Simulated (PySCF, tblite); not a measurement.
# C₂H₆O: protonation, NMR shifts

What do calculations give for the protonation, NMR shifts of C₂H₆O (`CCO`)?

Computed with tblite 0.8.0 and PySCF 2.14.0 and routines of our own; the level stands in each step. Atoms count from 0.

### Step 1. The system as given

9 atoms, charge 0, multiplicity 1; geometry from: start built from the parent or by distance geometry.

### Step 2. Geometry optimisation with GFN2-xTB

What the job is given:

```
{"job": {"kind": "relax", "xc": "GFN2-xTB", "basis": "xTB"}, "charge": 0, "multiplicity": 1}
C     -0.898400     0.278200     0.055600
C      0.411400    -0.357400    -0.237200
O      1.466500     0.538600     0.061800
H     -1.697800    -0.067900    -0.671000
H     -0.885300     1.390500    -0.065500
H     -1.236400     0.056100     1.088000
H      0.485000    -1.223500     0.485400
H      0.488600    -0.776500    -1.221200
H      1.893600     0.173900     0.880800
```

Command:

```bash
> OMP_NUM_THREADS=1 python redox_run.py task.json out
```

This one command runs all jobs of the session in turn.

The log of the run:

```text
step      E/eV     max force
  0    -309.65840    2.827
  1    -309.82581    0.517
  2    -309.84415    0.416
  3    -309.87089    0.467
  4    -309.88729    0.482
  5    -309.90344    0.317
  6    -309.91075    0.228
  7    -309.91547    0.193
  8    -309.91903    0.193
  9    -309.92242    0.165
 10    -309.92569    0.169
 11    -309.92941    0.200
 12    -309.93443    0.259
 13    -309.94195    0.316
 14    -309.95219    0.362
 15    -309.96448    0.339
 16    -309.97558    0.323
 17    -309.98370    0.554
 18    -309.97985    0.988
 19    -309.99978    0.262
 20    -310.00830    0.231
 21    -310.02837    0.422
 22    -310.03233    0.240
 23    -310.04129    0.158
 24    -310.04471    0.107
 25    -310.04608    0.092
 26    -310.04683    0.084
 27    -310.04741    0.094
 28    -310.04783    0.051
 29    -310.04809    0.039
 30    -310.04833    0.039
 31    -310.04855    0.043
 32    -310.04896    0.054
 33    -310.04940    0.076
 34    -310.04995    0.096
 35    -310.05068    0.100
 36    -310.05171    0.090
 37    -310.05293    0.078
 38    -310.05403    0.083
 39    -310.05482    0.062
 40    -310.05524    0.062
 41    -310.05551    0.042
 42    -310.05564    0.023
 43    -310.05569    0.016
 44    -310.05571    0.013
 45    -310.05572    0.009
```

Along the way: (not every step is listed)

```
step  energy from step 0 (eV)  largest force (eV/Å)
   0                   0.0000                2.8271
   1                  -0.1674                0.5165
   2                  -0.1858                0.4156
   3                  -0.2125                0.4671
   4                  -0.2289                0.4825
   5                  -0.2450                0.3170
   6                  -0.2524                0.2277
   7                  -0.2571                0.1931
   8                  -0.2606                0.1928
  11                  -0.2710                0.2005
  14                  -0.2938                0.3616
  17                  -0.3253                0.5542
  20                  -0.3499                0.2307
  23                  -0.3829                0.1578
  26                  -0.3884                0.0835
  29                  -0.3897                0.0385
  32                  -0.3906                0.0536
  35                  -0.3923                0.0996
  38                  -0.3956                0.0826
  40                  -0.3968                0.0618
  41                  -0.3971                0.0417
  42                  -0.3972                0.0234
  43                  -0.3973                0.0155
  44                  -0.3973                0.0135
  45                  -0.3973                0.0090
```

Distances of close pairs at the start and the end, largest changes first:

```
 bond  before (Å)  after (Å)  change (Å)
C0–H3       1.134      1.086      -0.048
C0–C1       1.485      1.525      +0.040
C0–H4       1.119      1.087      -0.032
C1–H6       1.130      1.101      -0.030
O2–H8       0.993      0.964      -0.029
C1–H7       1.072      1.093      +0.020
C0–H5       1.109      1.089      -0.019
C1–O2       1.416      1.409      -0.008
```

The end geometry stands in the next job.

### Step 3. Harmonic vibrations with GFN2-xTB

What the job is given:

```
{"job": {"kind": "ir", "xc": "GFN2-xTB", "basis": "xTB"}, "charge": 0, "multiplicity": 1}
C     -0.867900     0.292228     0.080107
C      0.429815    -0.427969    -0.270684
O      1.576201     0.268161     0.159709
H     -1.714641    -0.252719    -0.327952
H     -0.863136     1.297760    -0.333894
H     -0.987015     0.360958     1.160780
H      0.417410    -1.442301     0.156515
H      0.534284    -0.512973    -1.354886
H      1.502106     0.428842     1.107184
```

The log of the run:

```text
mode    cm-1     km/mol
  1     227.1      2.59
  2     339.2    141.64
  3     420.2     29.95
  4     831.9      8.12
  5     932.5      8.06
  6    1045.9     48.58
  7    1090.3     51.58
  8    1130.6     38.44
  9    1235.9     12.64
 10    1314.9     18.32
 11    1350.3     62.32
 12    1405.1      8.62
 13    1483.1      1.02
 14    1490.2      3.11
 15    1497.0      1.95
 16    2865.0     80.63
 17    2981.4     18.35
 18    3018.2     49.71
 19    3043.3     25.84
 20    3048.5     29.08
 21    3543.0      6.19
ZPE 205.121  H(298)-E 218.807  G(298)-E 138.442 kJ/mol  S 269.54 J/(mol K)
```

The strongest bands and the atoms that carry them (share of the mass-weighted mode):

```
cm⁻¹  km/mol                               atoms
 339   141.6                             H8 83 %
 420    29.9           O2 35 %, C0 17 %, C1 16 %
1046    48.6  H8 27 %, H5 18 %, H7 14 %, C1 13 %
1090    51.6  C1 38 %, C0 19 %, H7 14 %, H4 11 %
1131    38.4           C1 37 %, O2 16 %, H6 12 %
1350    62.3  H7 40 %, C1 18 %, H8 17 %, H6 16 %
2865    80.6                             H6 93 %
3018    49.7                             H5 90 %
```

### Step 4. Geometry optimisation at PBE0-D3(BJ)/def2-SVP

Settings changed since step 3:

```diff
@@ -1,2 +1,2 @@
-{"job": {"kind": "ir", "xc": "GFN2-xTB", "basis": "xTB"}, "charge": 0, "multiplicity": 1}
+{"job": {"xc": "PBE0", "basis": "def2-SVP", "d3": "d3bj", "grid": 1, "kind": "geom"}, "charge": 0, "multiplicity": 1}
 C     -0.867900     0.292228     0.080107
```

The log of the run:

```text
step   0  E = -154.74503732  max force = 0.013843
step   1  E = -154.74580053  max force = 0.002350
step   2  E = -154.74581439  max force = 0.000124
optimisation converged
```

Wall time 3.6 s (1 thread of Intel Xeon Platinum 8488C, shared host).

Along the way:

```
step  energy from step 0 (eV)  largest force component (eV/Å)
   0                   0.0000                          0.7118
   1                  -0.0208                          0.1208
   2                  -0.0211                          0.0064
```

Close pairs (by a distance rule), those that changed most:

```
 bond  before (Å)  after (Å)  change (Å)
C0–H3       1.086      1.101      +0.015
C0–H5       1.089      1.103      +0.014
C0–H4       1.087      1.101      +0.013
C1–H7       1.093      1.102      +0.009
C1–H6       1.101      1.110      +0.009
C0–C1       1.525      1.517      -0.009
C1–O2       1.409      1.403      -0.005
O2–H8       0.964      0.963      -0.001
```

The next job starts from the end point, and lists it.

```
                         at the end point                 value
  point group (found at 0.08 Å tolerance)                    C1
rotational constants (GHz, main isotopes)  34.585, 9.285, 8.207
                        dipole moment (D)                  1.62
```

### Step 5. Harmonic vibrations (C2H6O): PBE0-D3(BJ)/def2-SVP

What the job is given:

```
{"job": {"xc": "PBE0", "basis": "def2-SVP", "d3": "d3bj", "grid": 2, "kind": "hessian"}, "charge": 0, "multiplicity": 1}
C     -0.862688     0.292229     0.058744
C      0.442646    -0.410953    -0.259959
O      1.569544     0.287385     0.199924
H     -1.724112    -0.254235    -0.356356
H     -0.863628     1.311957    -0.355443
H     -1.015384     0.369669     1.148754
H      0.416029    -1.448002     0.133997
H      0.562425    -0.499670    -1.351736
H      1.497871     0.365510     1.156822
```

The log of the run:

```text
coarse grid: 6984 points
cycle   1  E = -154.6481341448  dE =  1.375e-01  |g| = 5.935e-01  |ddm| = 2.700e+00
cycle   2  E = -154.5999767764  dE =  4.816e-02  |g| = 7.884e-01  |ddm| = 1.243e+00
cycle   3  E = -154.7172155620  dE = -1.172e-01  |g| = 5.675e-02  |ddm| = 7.683e-01
cycle   4  E = -154.7177965431  dE = -5.810e-04  |g| = 2.371e-02  |ddm| = 6.236e-02
cycle   5  E = -154.7179354207  dE = -1.389e-04  |g| = 3.580e-03  |ddm| = 2.295e-02
cycle   6  E = -154.7179382945  dE = -2.874e-06  |g| = 3.782e-04  |ddm| = 3.554e-03
final grid: 65856 points
cycle   7  E = -154.7458361093  dE = -1.408e-05  |g| = 7.327e-03  |ddm| = 1.711e-02
cycle   8  E = -154.7458278935  dE =  8.216e-06  |g| = 9.776e-03  |ddm| = 1.305e-02
cycle   9  E = -154.7458481069  dE = -2.021e-05  |g| = 6.348e-04  |ddm| = 7.364e-03
cycle  10  E = -154.7458481930  dE = -8.609e-08  |g| = 1.014e-04  |ddm| = 6.659e-04
cycle  11  E = -154.7458481950  dE = -2.069e-09  |g| = 1.196e-05  |ddm| = 9.297e-05
cycle  12  E = -154.7458481951  dE = -3.379e-11  |g| = 1.420e-06  |ddm| = 1.470e-05
converged SCF energy = -154.7458481951

mode    cm-1
  1     280.3
  2     316.9
  3     430.0
  4     805.0
  5     911.8
  6    1069.3
  7    1117.5
  8    1165.6
  9    1275.6
 10    1372.2
 11    1386.6
 12    1424.5
 13    1460.2
 14    1469.1
 15    1499.7
 16    2998.5
 17    3046.0
 18    3105.4
 19    3138.9
 20    3159.1
 21    3879.3
ZPE 211.209  H(298)-E 224.741  G(298)-E 144.748 kJ/mol  S 268.30 J/(mol K)
```

It took 54 s on 1 thread of Intel Xeon Platinum 8488C, shared host; peak memory 1.1 GiB.

Zero-point energy 211.21 kJ/mol (xTB gave 205.12).

### Step 6. Single point (C2H6O): wB97X-D3(BJ)/def2-TZVP

Geometry: PBE0-D3(BJ)/def2-SVP.

Settings changed since step 5:

```diff
@@ -1,2 +1,2 @@
-{"job": {"xc": "PBE0", "basis": "def2-SVP", "d3": "d3bj", "grid": 2, "kind": "hessian"}, "charge": 0, "multiplicity": 1}
+{"job": {"kind": "sp", "xc": "wB97X", "basis": "def2-TZVP", "d3": "d3bj", "grid": 2}, "charge": 0, "multiplicity": 1}
 C     -0.862688     0.292229     0.058744
```

The log of the run:

```text
coarse grid: 6984 points
cycle   1  E = -155.1046583229  dE =  2.155e-01  |g| = 5.778e-01  |ddm| = 1.884e+00
cycle   2  E = -155.1076688055  dE = -3.010e-03  |g| = 6.072e-01  |ddm| = 6.756e-01
cycle   3  E = -155.1667305023  dE = -5.906e-02  |g| = 3.597e-02  |ddm| = 3.248e-01
cycle   4  E = -155.1669887939  dE = -2.583e-04  |g| = 1.177e-02  |ddm| = 2.857e-02
cycle   5  E = -155.1670223816  dE = -3.359e-05  |g| = 3.750e-03  |ddm| = 1.152e-02
cycle   6  E = -155.1670257860  dE = -3.404e-06  |g| = 4.793e-04  |ddm| = 3.194e-03
final grid: 65856 points
cycle   7  E = -155.1627954012  dE = -3.318e-05  |g| = 3.885e-03  |ddm| = 1.856e-02
cycle   8  E = -155.1627957960  dE = -3.948e-07  |g| = 3.716e-03  |ddm| = 3.692e-03
cycle   9  E = -155.1627980660  dE = -2.270e-06  |g| = 3.322e-04  |ddm| = 1.784e-03
cycle  10  E = -155.1627980863  dE = -2.036e-08  |g| = 1.518e-04  |ddm| = 3.413e-04
cycle  11  E = -155.1627980919  dE = -5.537e-09  |g| = 1.989e-05  |ddm| = 1.495e-04
converged SCF energy = -155.1627980919
```

Run time: 3 s. Hardware: 1 thread of Intel Xeon Platinum 8488C, shared host; peak memory 0.54 GiB.

### Step 7. Geometry optimisation with GFN2-xTB

This step treats C₂H₇O+, `CC[OH2+]`.

What the job is given:

```
{"job": {"kind": "relax", "xc": "GFN2-xTB", "basis": "xTB"}, "charge": 1, "multiplicity": 1}
C     -0.846400     0.286100     0.053500
C      0.431900    -0.402300    -0.283000
O      1.587000     0.279800     0.203100
H     -1.726600    -0.239600    -0.377000
H     -0.866900     1.308100    -0.344100
H     -1.026400     0.367900     1.140000
H      0.416500    -1.442200     0.123000
H      0.573900    -0.490700    -1.346700
H      1.506900     0.358700     1.155600
H      2.311000     0.599900    -0.357800
```

The log of the run:

```text
step      E/eV     max force
  0    -310.72922    2.021
  1    -310.80914    0.748
  2    -310.83731    0.563
  3    -310.85833    0.374
  4    -310.86761    0.291
  5    -310.87494    0.216
  6    -310.87877    0.160
  7    -310.88164    0.209
  8    -310.88577    0.304
  9    -310.89585    0.535
 10    -310.88000    0.912
 11    -310.91366    0.610
 12    -310.92825    0.610
 13    -310.79957    2.646
 14    -310.98223    0.532
 15    -311.00212    0.436
 16    -311.01743    0.658
 17    -311.02678    0.475
 18    -311.04118    0.291
 19    -311.05221    0.259
 20    -311.05746    0.244
 21    -311.06107    0.180
 22    -311.06564    0.281
 23    -311.07244    0.308
 24    -311.07689    0.193
 25    -311.07985    0.204
 26    -311.08268    0.198
 27    -311.08608    0.201
 28    -311.08972    0.193
 29    -311.09261    0.141
 30    -311.09429    0.085
 31    -311.09522    0.088
 32    -311.09603    0.085
 33    -311.09693    0.096
 34    -311.09771    0.081
 35    -311.09834    0.070
 36    -311.09905    0.099
 37    -311.10029    0.133
 38    -311.10270    0.224
 39    -311.10624    0.298
 40    -311.10978    0.265
 41    -311.11337    0.144
 42    -311.11499    0.145
 43    -311.11644    0.190
 44    -311.11801    0.138
 45    -311.11939    0.070
 46    -311.11996    0.076
 47    -311.12050    0.064
 48    -311.12086    0.042
 49    -311.12101    0.026
 50    -311.12107    0.022
 51    -311.12113    0.032
 52    -311.12121    0.032
 53    -311.12130    0.034
 54    -311.12136    0.017
 55    -311.12139    0.015
 56    -311.12143    0.018
 57    -311.12147    0.033
 58    -311.12155    0.048
 59    -311.12167    0.055
 60    -311.12184    0.048
 61    -311.12201    0.028
 62    -311.12213    0.028
 63    -311.12222    0.023
 64    -311.12230    0.024
 65    -311.12237    0.019
 66    -311.12241    0.012
 67    -311.12243    0.009
```

Relaxation path: (not every step is listed) (the energy doesn't fall at every step)

```
step  energy from step 0 (eV)  largest force (eV/Å)
   0                   0.0000                2.0214
   1                  -0.0799                0.7485
   2                  -0.1081                0.5628
   3                  -0.1291                0.3744
   4                  -0.1384                0.2911
   5                  -0.1457                0.2160
   6                  -0.1495                0.1596
   7                  -0.1524                0.2090
   8                  -0.1565                0.3043
  13                  -0.0704                2.6459
  18                  -0.3120                0.2911
  23                  -0.3432                0.3085
  28                  -0.3605                0.1928
  33                  -0.3677                0.0963
  38                  -0.3735                0.2236
  43                  -0.3872                0.1897
  48                  -0.3916                0.0420
  53                  -0.3921                0.0341
  58                  -0.3923                0.0479
  62                  -0.3929                0.0275
  63                  -0.3930                0.0234
  64                  -0.3931                0.0244
  65                  -0.3931                0.0191
  66                  -0.3932                0.0121
  67                  -0.3932                0.0087
```

Distances of close pairs at the start and the end, largest changes first:

```
 bond  before (Å)  after (Å)  change (Å)
C1–O2       1.427      1.487      +0.061
C1–H6       1.116      1.091      -0.026
C0–H3       1.112      1.087      -0.025
O2–H8       0.959      0.983      +0.024
C0–H5       1.104      1.088      -0.016
C0–C1       1.490      1.507      +0.016
C1–H7       1.077      1.091      +0.014
O2–H9       0.970      0.983      +0.013
```

The end geometry stands in the next job.

### Step 8. Harmonic vibrations with GFN2-xTB

What the job is given:

```
{"job": {"kind": "ir", "xc": "GFN2-xTB", "basis": "xTB"}, "charge": 1, "multiplicity": 1}
C     -0.783976     0.332771     0.025672
C      0.421501    -0.508399    -0.304270
O      1.675539     0.112397     0.200071
H     -1.671717    -0.160527    -0.361413
H     -0.730036     1.316498    -0.435948
H     -0.915775     0.443493     1.099870
H      0.378035    -1.493901     0.161465
H      0.566592    -0.623100    -1.379265
H      1.623295     0.212061     1.176612
H      1.797348     0.994520    -0.216241
```

The log of the run:

```text
mode    cm-1     km/mol
  1     223.3     77.01
  2     246.1     12.80
  3     379.9     20.31
  4     810.5     34.86
  5     817.7     27.01
  6     892.7      2.28
  7     904.9    391.39
  8     999.1     29.23
  9    1118.8     59.11
 10    1166.6      8.33
 11    1209.7      4.14
 12    1269.9     21.32
 13    1392.1    155.90
 14    1410.6     37.37
 15    1434.0      1.48
 16    1462.9     11.82
 17    1469.4     28.27
 18    3024.2      1.25
 19    3028.0      3.15
 20    3050.2      3.48
 21    3055.5      3.37
 22    3072.8      3.37
 23    3233.8    192.20
 24    3244.3     80.52
ZPE 232.774  H(298)-E 247.271  G(298)-E 165.141 kJ/mol  S 275.47 J/(mol K)
```

Which atoms move in the most intense modes:

```
cm⁻¹  km/mol                               atoms
 223    77.0  H8 35 %, H9 35 %, H5 11 %, H4 11 %
 810    34.9           C1 41 %, O2 36 %, H3 10 %
 905   391.4           H9 33 %, H8 33 %, O2 20 %
1119    59.1                    C1 32 %, C0 27 %
1392   155.9                    H8 39 %, H9 39 %
1411    37.4  H3 29 %, H4 20 %, H5 20 %, C0 15 %
3234   192.2                    H9 47 %, H8 45 %
3244    80.5                    H8 49 %, H9 48 %
```

### Step 9. Geometry optimisation at PBE0-D3(BJ)/def2-SVP

This step treats C₂H₇O+, `CC[OH2+]`.

Settings changed since step 8:

```diff
@@ -1,2 +1,2 @@
-{"job": {"kind": "ir", "xc": "GFN2-xTB", "basis": "xTB"}, "charge": 1, "multiplicity": 1}
+{"job": {"xc": "PBE0", "basis": "def2-SVP", "d3": "d3bj", "grid": 1, "kind": "geom"}, "charge": 1, "multiplicity": 1}
 C     -0.783976     0.332771     0.025672
```

The log of the run:

```text
step   0  E = -155.05482379  max force = 0.022791
step   1  E = -155.05684876  max force = 0.004563
step   2  E = -155.05699423  max force = 0.002143
step   3  E = -155.05705104  max force = 0.000808
step   4  E = -155.05708209  max force = 0.000963
step   5  E = -155.05711225  max force = 0.001070
step   6  E = -155.05712988  max force = 0.000873
step   7  E = -155.05714433  max force = 0.000986
step   8  E = -155.05715259  max force = 0.000616
step   9  E = -155.05715459  max force = 0.000196
optimisation converged
```

Run time: 13 s. Hardware: 1 thread of Intel Xeon Platinum 8488C, shared host.

Relaxation path:

```
step  energy from step 0 (eV)  largest force component (eV/Å)
   0                   0.0000                          1.1720
   1                  -0.0551                          0.2346
   2                  -0.0591                          0.1102
   3                  -0.0606                          0.0415
   4                  -0.0615                          0.0495
   5                  -0.0623                          0.0550
   6                  -0.0628                          0.0449
   7                  -0.0631                          0.0507
   8                  -0.0634                          0.0317
   9                  -0.0634                          0.0101
```

Close pairs (by a distance rule), those that changed most:

```
 bond  before (Å)  after (Å)  change (Å)
C1–O2       1.487      1.522      +0.034
C0–H3       1.087      1.102      +0.015
C0–C1       1.507      1.493      -0.013
C0–H5       1.088      1.100      +0.012
C0–H4       1.088      1.100      +0.012
C1–H7       1.091      1.097      +0.007
C1–H6       1.091      1.097      +0.007
O2–H8       0.983      0.977      -0.006
```

The end geometry stands in the next job.

```
                         at the end point                 value
  point group (found at 0.08 Å tolerance)                    Cs
rotational constants (GHz, main isotopes)  30.636, 8.448, 7.513
```

### Step 10. Harmonic vibrations (C₂H₇O+): PBE0-D3(BJ)/def2-SVP

What the job is given:

```
{"job": {"xc": "PBE0", "basis": "def2-SVP", "d3": "d3bj", "grid": 2, "kind": "hessian"}, "charge": 1, "multiplicity": 1}
C     -0.805606     0.363957    -0.031993
C      0.371465    -0.524510    -0.267235
O      1.658823     0.098940     0.252541
H     -1.692308    -0.153829    -0.431712
H     -0.725380     1.322947    -0.565508
H     -0.993078     0.543020     1.037422
H      0.343431    -1.481714     0.268760
H      0.610802    -0.707670    -1.322420
H      1.678310     0.237313     1.219821
H      1.914703     0.929799    -0.193997
```

The log of the run:

```text
coarse grid: 7600 points
cycle   1  E = -155.0026277018  dE =  4.112e-01  |g| = 3.496e-01  |ddm| = 2.758e+00
cycle   2  E = -155.0103747584  dE = -7.747e-03  |g| = 3.155e-01  |ddm| = 5.810e-01
cycle   3  E = -155.0298398034  dE = -1.947e-02  |g| = 6.077e-02  |ddm| = 2.372e-01
cycle   4  E = -155.0304972560  dE = -6.575e-04  |g| = 1.780e-02  |ddm| = 4.867e-02
cycle   5  E = -155.0305625499  dE = -6.529e-05  |g| = 4.293e-03  |ddm| = 1.592e-02
cycle   6  E = -155.0305665300  dE = -3.980e-06  |g| = 4.684e-04  |ddm| = 3.652e-03
final grid: 71232 points
cycle   7  E = -155.0571470603  dE = -2.036e-05  |g| = 7.160e-03  |ddm| = 1.640e-02
cycle   8  E = -155.0571409219  dE =  6.138e-06  |g| = 9.149e-03  |ddm| = 1.157e-02
cycle   9  E = -155.0571588264  dE = -1.790e-05  |g| = 7.126e-04  |ddm| = 6.176e-03
cycle  10  E = -155.0571589292  dE = -1.028e-07  |g| = 1.152e-04  |ddm| = 5.714e-04
cycle  11  E = -155.0571589319  dE = -2.677e-09  |g| = 1.245e-05  |ddm| = 8.740e-05
cycle  12  E = -155.0571589319  dE = -3.402e-11  |g| = 1.667e-06  |ddm| = 1.275e-05
converged SCF energy = -155.0571589319

mode    cm-1
  1     216.5
  2     275.6
  3     378.6
  4     692.8
  5     744.2
  6     796.4
  7     928.6
  8     972.9
  9    1131.9
 10    1213.7
 11    1333.5
 12    1372.7
 13    1400.2
 14    1453.4
 15    1472.1
 16    1477.5
 17    1654.3
 18    3066.1
 19    3143.5
 20    3165.9
 21    3175.3
 22    3225.3
 23    3681.4
 24    3766.1
ZPE 243.669  H(298)-E 258.261  G(298)-E 175.995 kJ/mol  S 275.92 J/(mol K)
```

It took 92 s on 1 thread of Intel Xeon Platinum 8488C, shared host; peak memory 1.2 GiB.

Zero-point energy 243.67 kJ/mol (xTB gave 232.77).

[end of part 1 of 2]
